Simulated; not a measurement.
## Litharge SnO

Calculation: HSE06-D3(BJ) (plane waves, PAW).

Cell: relaxed with PBE-D3(BJ): a = 3.836 Å, b = 3.836 Å, c = 4.759 Å, α = 90.00°, β = 90.00°, γ = 90.00°.

```yaml
interlayer_binding_energy: 45.9 meV/Å²
```

Spin–orbit coupling is not included.

The computed numbers hold no vibrational or temperature effects.

Computing time: about 10 core-minutes (a rough figure).
